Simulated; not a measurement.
in.yaml

```yaml
crystal:
  periodic: [false, false, false]
  atoms:
    - {symbol: Al, position_ang: [0.000000, 0.000000, 0.851142]}
    - {symbol: Na, position_ang: [0.000000, 0.000000, -4.452859]}
    - {symbol: H, position_ang: [0.000000, 1.310474, 1.800859]}
    - {symbol: H, position_ang: [0.000000, -1.310474, 1.800859]}
basis:
  gaussian: {orbitals: STO-3G}
correlation: {method: fic_mrcisd_q_relaxed, electrons: outside_noble_gas, active_space: {window: {electrons: 4, orbitals: 3}}}
```

```sh
$ dft run in.yaml --threads 1 --pin off --events-out ev --progress --plain --max-ram 2393MiB
```

Output:

```
197 factors; integrals over basis functions are off by at most 4.6e-5 eV
mean field evaluation 1: about -10875.3333 eV, gradient 1.4e1 eV
mean field evaluation 2: about -10875.3435 eV, gradient 1.4e1 eV
mean field evaluation 4: about -10876.1916 eV, gradient 9.5e-1 eV
mean field evaluation 8: about -10876.2007 eV, gradient 2.4e-1 eV
mean field evaluation 16: about -10876.2445 eV, gradient 1.3e-2 eV
mean field -10876.24452771 eV, -399.6946142102 hartree, gradient 6.7e-7 eV, S^2 0.000000; 0 other end points of the search recorded, 0 dependent functions left out; unrestricted orbitals would lower it
reference -10876.24452771 eV, -399.6946142102 hartree; 13, 13 occupied and 7, 7 virtual orbitals, 197 factors
state -10877.36268161 eV, -399.7357056078 hartree
contracted CI cycle   1: correlation 0.00000000 eV, 0.0000000000 hartree, residual 5.80e0 eV
contracted CI cycle   2: correlation -1.03101960 eV, -0.0378892714 hartree, residual 1.09e0 eV
contracted CI cycle   3: correlation -1.07592411 eV, -0.0395394818 hartree, residual 3.03e-1 eV
contracted CI cycle   4: correlation -1.07889294 eV, -0.0396485841 hartree, residual 9.60e-2 eV
contracted CI cycle   5: correlation -1.07919008 eV, -0.0396595039 hartree, residual 6.10e-2 eV
contracted CI cycle   6: correlation -1.07935730 eV, -0.0396656491 hartree, residual 2.20e-2 eV
contracted CI cycle   7: correlation -1.07937503 eV, -0.0396663005 hartree, residual 4.98e-3 eV
contracted CI cycle   8: correlation -1.07937587 eV, -0.0396663314 hartree, residual 1.25e-3 eV
contracted CI cycle   9: correlation -1.07937596 eV, -0.0396663349 hartree, residual 6.87e-4 eV
state -10877.36268161 eV, -399.7357056078 hartree; corrected -10878.48363391 eV, -399.7768998451 hartree
WARN: 1 active orbitals are nearly empty or full. The corrections depend on them more than the energy does, and are more stable in an active space without them
Total energy: -10878.48363391 eV, -399.7768998451 hartree
```

Ran on 1 thread of AMD EPYC 7B13, shared host: 0.33 s wall, 0.08 GiB peak host memory.
